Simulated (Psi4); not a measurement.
# r2SCAN/def2-TZVPP run of BNH4 (SMILES BN), part 2 of 2

Psi4 1.11. The steps go on from the part before.

**3. The distorted shape at the same level**

File run.py:

```python
import psi4

psi4.set_memory(1600000000)
psi4.set_num_threads(1)
psi4.set_output_file('bh4n.out', False)

geom = psi4.geometry("""
0 1
B     -0.32002890    -1.66898155    -0.05869678
N      0.27608899     1.28010048     0.02040904
H      0.34893415    -2.96986901     1.66681214
H     -1.42325101    -2.51765755    -1.84184235
H     -0.22979070     2.48253321    -1.36211459
H      1.19430691     2.11913888     1.45754576
units au
symmetry c1
no_reorient
no_com
""")

psi4.set_options({
    'reference': 'rks',
    'puream': True,
    'e_convergence': 1e-09,
    'd_convergence': 1e-08,
    'scf_type': 'pk',
    'dft_radial_points': 99,
    'dft_spherical_points': 590,
})

result, w = psi4.gradient('r2scan/def2-TZVPP', return_wfn=True)
psi4.oeprop(w, 'MULLIKEN_CHARGES', 'WIBERG_LOWDIN_INDICES', 'LOWDIN_CHARGES', title='R2SCAN')
print('gradient / Eh bohr^-1')
print(result.np.round(6))
print(f'energy = {w.energy():.10f} Eh')
```

Run with:

```console
$ python run.py
```

bh4n.out:

```text
Psi4 1.11 release

gradient() will perform analytic gradient computation.

   => Loading Basis Set <=

    Name: DEF2-TZVPP
    Role: ORBITAL
    Keyword: BASIS

         ---------------------------------------------------------
                                   SCF
                              RKS Reference
                        1 Threads,   1525 MiB Core
         ---------------------------------------------------------

  ==> Geometry <==

    Molecular point group: c1
    Full point group: C1

    Geometry (in Bohr), charge = 0, multiplicity = 1:

       Center              X                  Y                   Z               Mass
    ------------   -----------------  -----------------  -----------------  -----------------
         B           -0.320028900000    -1.668981550000    -0.058696780000    11.009305360000
         N            0.276088990000     1.280100480000     0.020409040000    14.003074004430
         H            0.348934150000    -2.969869010000     1.666812140000     1.007825032230
         H           -1.423251010000    -2.517657550000    -1.841842350000     1.007825032230
         H           -0.229790700000     2.482533210000    -1.362114590000     1.007825032230
         H            1.194306910000     2.119138880000     1.457545760000     1.007825032230

  Running in c1 symmetry.

  Rotational constants: A =      4.63143  B =      0.72735  C =      0.62880 [cm^-1]
  Rotational constants: A = 138846.72588  B =  21805.34922  C =  18851.00462 [MHz]
  Nuclear repulsion =   30.057889288137599

  Charge       = 0
  Multiplicity = 1
  Electrons    = 16
  Nalpha       = 8
  Nbeta        = 8

  ==> Algorithm <==

  SCF Algorithm Type is PK.
  DIIS enabled.
  MOM disabled.
  Fractional occupation disabled.
  Guess Type is SAD.
  Energy threshold   = 1.00e-09
  Density threshold  = 1.00e-08
  Integral threshold = 1.00e-12

  ==> Primary Basis <==

  Basis Set: DEF2-TZVPP
    Blend: DEF2-TZVPP
    Number of shells: 46
    Number of basis functions: 118
    Number of Cartesian functions: 132
    Spherical Harmonics?: true
    Max angular momentum: 3

  ==> DFT Potential <==

   => LibXC <=

    Version 7.1.2

   => Composite Functional: R2SCAN <=

    r2SCAN Meta-GGA XC Functional  (0.1021/acs.jpclett.0c02405)

    Deriv               =              1
    GGA                 =           TRUE
    Meta                =           TRUE

    Exchange Hybrid     =          FALSE
    MP2 Hybrid          =          FALSE

   => Exchange Functionals <=

    1.0000   XC_MGGA_X_R2SCAN

   => Correlation Functionals <=

    1.0000   XC_MGGA_C_R2SCAN

   => LibXC Density Thresholds  <==

    XC_MGGA_C_R2SCAN:  1.00E-15
    XC_MGGA_X_R2SCAN:  1.00E-11

   => Molecular Quadrature <=

    Radial Scheme          =       TREUTLER
    Pruning Scheme         =           NONE
    Nuclear Scheme         =       TREUTLER

    Blocking Scheme        =         OCTREE
    BS radius alpha        =              1
    Pruning alpha          =              1
    Radial Points          =             99
    Spherical Points       =            590
    Total Points           =         337024
    Total Blocks           =           2425
    Max Points             =            256
    Max Functions          =            118
    Weights Tolerance      =       1.00E-15

  ==> Integral Setup <==

  Using in-core PK algorithm.
   Calculation information:
      Number of atoms:                   6
      Number of AO shells:              46
      Number of primitives:             72
      Number of atomic orbitals:       132
      Number of basis functions:       118

      Integral cutoff                 1.00e-12
      Number of threads:                 1

  Performing in-core PK
  Using 49301462 doubles for integral storage.
  We computed 574817 shell quartets total.
  Whereas there are 584821 unique shell quartets.

  ==> DiskJK: Disk-Based J/K Matrices <==

    J tasked:                  Yes
    K tasked:                   No
    wK tasked:                  No
    Memory [MiB]:             1029
    Schwarz Cutoff:          1E-12

  Cached 4.4% of DFT collocation blocks in 0.106 [GiB].

  Minimum eigenvalue in the overlap matrix is 9.4311863339E-04.
  Reciprocal condition number of the overlap matrix is 1.3660985798E-04.
    Using symmetric orthogonalization.

  ==> Pre-Iterations <==

  SCF Guess: Superposition of Atomic Densities via on-the-fly atomic UHF (no occupation information).

   -------------------------
    Irrep   Nso     Nmo
   -------------------------
     A        118     118
   -------------------------
    Total     118     118
   -------------------------

  ==> Iterations <==

                        Total Energy        Delta E     RMS |[F,P]|

   @RKS iter SAD:   -81.26966756086975   -8.12697e+01   0.00000e+00
   @RKS iter   1:   -81.71264850447004   -4.42981e-01   6.81902e-03 ADIIS/DIIS
   @RKS iter   2:   -80.92950743606241    7.83141e-01   1.13118e-02 ADIIS/DIIS
   @RKS iter   3:   -81.95026008622409   -1.02075e+00   2.10592e-03 ADIIS/DIIS
   @RKS iter   4:   -81.99065119866798   -4.03911e-02   5.91248e-04 ADIIS/DIIS
   @RKS iter   5:   -81.99366262644696   -3.01143e-03   8.29701e-05 DIIS
   @RKS iter   6:   -81.99371837762760   -5.57512e-05   1.09078e-05 DIIS
   @RKS iter   7:   -81.99371938098540   -1.00336e-06   1.26482e-06 DIIS
   @RKS iter   8:   -81.99371939339264   -1.24072e-08   2.70592e-07 DIIS
   @RKS iter   9:   -81.99371939400203   -6.09390e-10   2.91378e-08 DIIS
   @RKS iter  10:   -81.99371939401114   -9.10916e-12   2.77305e-09 DIIS
  Energy and wave function converged.

  ==> Post-Iterations <==

   Electrons on quadrature grid:
      Ntotal   =   15.9999999546 ; deviation = -4.544e-08

    Orbital Energies [Eh]
    ---------------------

    Doubly Occupied:

       1A    -14.163670     2A     -6.647134     3A     -0.808410
       4A     -0.476452     5A     -0.461811     6A     -0.357977
       7A     -0.307021     8A     -0.249390

    Virtual:

       9A     -0.042644    10A      0.037465    11A      0.102552
      12A      0.107346    13A      0.147514    14A      0.149955
      15A      0.172660    16A      0.180788    17A      0.188948
      18A      0.253053    19A      0.327946    20A      0.366578
      21A      0.402083    22A      0.455090    23A      0.463878
      24A      0.475265    25A      0.496429    26A      0.497838
      27A      0.505882    28A      0.592412    29A      0.646306
      30A      0.647889    31A      0.707878    32A      0.719735
      33A      0.742382    34A      0.828023    35A      0.912210
      36A      0.977523    37A      1.025823    38A      1.036970
      39A      1.039476    40A      1.057544    41A      1.121454
      42A      1.186333    43A      1.243041    44A      1.339110
      45A      1.352236    46A      1.402718    47A      1.458028
      48A      1.467360    49A      1.474789    50A      1.597258
      51A      1.647490    52A      1.742551    53A      1.807404
      54A      1.899291    55A      1.918326    56A      2.008096
      57A      2.010276    58A      2.013141    59A      2.097144
      60A      2.138484    61A      2.210913    62A      2.264495
      63A      2.325807    64A      2.344523    65A      2.413966
      66A      2.414397    67A      2.693209    68A      2.766389
      69A      2.986534    70A      3.049459    71A      3.049968
      72A      3.193441    73A      3.249199    74A      3.326550
      75A      3.394211    76A      3.410565    77A      3.447510
      78A      3.534770    79A      3.658717    80A      3.691208
      81A      3.692886    82A      3.713799    83A      3.803009
      84A      3.925189    85A      3.969937    86A      3.990352
      87A      4.034963    88A      4.105543    89A      4.136983
      90A      4.145273    91A      4.170082    92A      4.215094
      93A      4.276918    94A      4.356829    95A      4.450722
      96A      4.565029    97A      4.589953    98A      4.621912
      99A      4.629004   100A      4.640788   101A      4.721289
     102A      4.773134   103A      4.788302   104A      4.820794
     105A      4.922666   106A      4.993220   107A      5.139501
     108A      5.471466   109A      5.672561   110A      5.701472
     111A      5.849026   112A      5.895853   113A      5.933650
     114A      6.335120   115A      6.675882   116A      6.739218
     117A     15.427106   118A     32.471651

    Final Occupation by Irrep:
              A
    DOCC [     8 ]
    NA   [     8 ]
    NB   [     8 ]

  @RKS Final Energy:   -81.99371939401114

   => Energetics <=

    Nuclear Repulsion Energy =             30.0578892881375985
    One-Electron Energy =                -169.0806744571038394
    Two-Electron Energy =                  69.3723614145088163
    DFT Exchange-Correlation Energy =     -12.3432956395537126
    Empirical Dispersion Energy =           0.0000000000000000
    VV10 Nonlocal Energy =                  0.0000000000000000
    Total Energy =                        -81.9937193940111371

Computation Completed

Properties will be evaluated at   0.000000,   0.000000,   0.000000 [a0]

Properties computed using the SCF density matrix

 Multipole Moments:

 ------------------------------------------------------------------------------------
     Multipole            Electronic (a.u.)      Nuclear  (a.u.)        Total (a.u.)
 ------------------------------------------------------------------------------------

 L = 1.  Multiply by 2.5417464519 to convert [e a0] to [Debye]
 Dipole X            :         -0.1179756            0.2226778            0.1047022
 Dipole Y            :          0.7885501           -0.2700589            0.5184912
 Dipole Z            :          0.2441013           -0.2302197            0.0138816
 Magnitude           :                                                    0.5291393

 ------------------------------------------------------------------------------------

	total time  =        118 seconds =       1.97 minutes

         ------------------------------------------------------------
                                   SCF GRAD
         ------------------------------------------------------------

  ==> Geometry <==

    Molecular point group: c1
    Full point group: C1

    Geometry (in Bohr), charge = 0, multiplicity = 1:

       Center              X                  Y                   Z               Mass
    ------------   -----------------  -----------------  -----------------  -----------------
         B           -0.320028900000    -1.668981550000    -0.058696780000    11.009305360000
         N            0.276088990000     1.280100480000     0.020409040000    14.003074004430
         H            0.348934150000    -2.969869010000     1.666812140000     1.007825032230
         H           -1.423251010000    -2.517657550000    -1.841842350000     1.007825032230
         H           -0.229790700000     2.482533210000    -1.362114590000     1.007825032230
         H            1.194306910000     2.119138880000     1.457545760000     1.007825032230

  Nuclear repulsion =   30.057889288137599

  ==> Basis Set <==

  Basis Set: DEF2-TZVPP
    Blend: DEF2-TZVPP
    Number of shells: 46
    Number of basis functions: 118
    Number of Cartesian functions: 132
    Spherical Harmonics?: true
    Max angular momentum: 3

  ==> DirectJKGrad: Integral-Direct SCF Gradients <==

    Gradient:                    1
    J tasked:                  Yes
    K tasked:                   No
    wK tasked:                  No
    Integrals threads:           1
    Schwarz Cutoff:          1E-12

  ==> DFT Potential <==

   => LibXC <=

    Version 7.1.2

   => Composite Functional: R2SCAN <=

    r2SCAN Meta-GGA XC Functional  (0.1021/acs.jpclett.0c02405)

    Deriv               =              1
    GGA                 =           TRUE
    Meta                =           TRUE

    Exchange Hybrid     =          FALSE
    MP2 Hybrid          =          FALSE

   => Exchange Functionals <=

    1.0000   XC_MGGA_X_R2SCAN

   => Correlation Functionals <=

    1.0000   XC_MGGA_C_R2SCAN

   => LibXC Density Thresholds  <==

    XC_MGGA_C_R2SCAN:  1.00E-15
    XC_MGGA_X_R2SCAN:  1.00E-11

   => Molecular Quadrature <=

    Radial Scheme          =       TREUTLER
    Pruning Scheme         =           NONE
    Nuclear Scheme         =       TREUTLER

    Blocking Scheme        =         OCTREE
    BS radius alpha        =              1
    Pruning alpha          =              1
    Radial Points          =             99
    Spherical Points       =            590
    Total Points           =         337024
    Total Blocks           =           2425
    Max Points             =            256
    Max Functions          =            118
    Weights Tolerance      =       1.00E-15

  -Total Gradient:
     Atom            X                  Y                   Z
    ------   -----------------  -----------------  -----------------
       1       -0.017641164942    -0.087199956668    -0.002352669288
       2        0.018619950932     0.091927673874     0.002533803005
       3       -0.000755963591    -0.005583761545     0.000547862695
       4       -0.001454334272    -0.005403533361    -0.000833802614
       5        0.001068055499     0.003117713953     0.000910194090
       6        0.000195261128     0.003299216374    -0.000801143387

	total time  =         28 seconds =       0.47 minutes

Properties will be evaluated at   0.000000,   0.000000,   0.000000 [a0]

Properties computed using the R2SCAN density matrix

  Mulliken Charges: (a.u.)
   Center  Symbol    Alpha    Beta     Spin     Total
       1     B     2.46054  2.46054  0.00000  0.07893
       2     N     3.71393  3.71393  0.00000 -0.42786
       3     H     0.50073  0.50073  0.00000 -0.00147
       4     H     0.50072  0.50072  0.00000 -0.00145
       5     H     0.41203  0.41203  0.00000  0.17593
       6     H     0.41204  0.41204  0.00000  0.17592

   Total alpha =  8.00000, Total beta =  8.00000, Total charge = -0.00000

  Lowdin Charges: (a.u.)
   Center  Symbol    Alpha    Beta     Spin     Total
       1     B     2.56911  2.56911  0.00000 -0.13822
       2     N     3.35577  3.35577  0.00000  0.28847
       3     H     0.51441  0.51441  0.00000 -0.02881
       4     H     0.51441  0.51441  0.00000 -0.02882
       5     H     0.52313  0.52313  0.00000 -0.04626
       6     H     0.52318  0.52318  0.00000 -0.04636

  Total alpha =  8.00000, Total beta =  8.00000, Total charge = -0.00000

  Wiberg Bond Indices using Orthogonal Lowdin Orbitals:

  Irrep: 1 Size: 6 x 6

                 1                   2                   3                   4                   5

    1     0.00000000000000     1.54120738798723     0.98394621979966     0.98395768827879     0.16915274577243
    2     1.54120738798723     0.00000000000000     0.07329168377696     0.07329109851915     1.13327892912174
    3     0.98394621979966     0.07329168377696     0.00000000000000     0.06139287458325     0.00917349356966
    4     0.98395768827879     0.07329109851915     0.06139287458325     0.00000000000000     0.00542808707922
    5     0.16915274577243     1.13327892912174     0.00917349356966     0.00542808707922     0.00000000000000
    6     0.16917293991107     1.13340109255266     0.00542878548528     0.00917251678861     0.12725961178521

                 6

    1     0.16917293991107
    2     1.13340109255266
    3     0.00542878548528
    4     0.00917251678861
    5     0.12725961178521
    6     0.00000000000000

  Atomic Valences:

 #  #
 Irrep: 1
      1:    3.847436981749195
      2:    3.954470191957740
      3:    1.133233057214828
      4:    1.133242265249029
      5:    1.444292867328275
      6:    1.444434946522836
```

On the terminal:

```text
gradient / Eh bohr^-1
[[-0.017641 -0.0872   -0.002353]
 [ 0.01862   0.091928  0.002534]
 [-0.000756 -0.005584  0.000548]
 [-0.001454 -0.005404 -0.000834]
 [ 0.001068  0.003118  0.00091 ]
 [ 0.000195  0.003299 -0.000801]]
energy = -81.9937193940 Eh
```

It took 2.5 min on 1 thread of Intel Xeon Platinum 8259CL at 2.50GHz (Skylake/Cascade Lake), shared host; peak memory 0.71 GiB.

**4. What came out**

What follows sums up all 2 parts.

At r2SCAN/def2-TZVPP:

```
                                                         quantity         value
                                        first shape: total energy  -82.01713 Eh
                                       first shape: dipole moment        2.01 D
                                         first shape: HOMO energy      -7.58 eV
                                         first shape: LUMO energy      -0.33 eV
                                       first shape: HOMO–LUMO gap       7.25 eV
                            first shape: largest force on an atom    0.165 eV/Å
                                    distorted shape: total energy  -81.99372 Eh
                                   distorted shape: dipole moment        1.34 D
                                     distorted shape: HOMO energy      -6.79 eV
                                     distorted shape: LUMO energy      -1.16 eV
                                   distorted shape: HOMO–LUMO gap       5.63 eV
                        distorted shape: largest force on an atom    4.825 eV/Å
energy change with the B1–N2 bond stretched from 1.385 to 1.593 Å      0.637 eV
```

**Reading.** With the B1–N2 bond stretched from 1.385 to 1.593 Å the energy rises by 0.64 eV (14.7 kcal/mol). The first shape isn't relaxed at this level, so the change isn't measured from a minimum.
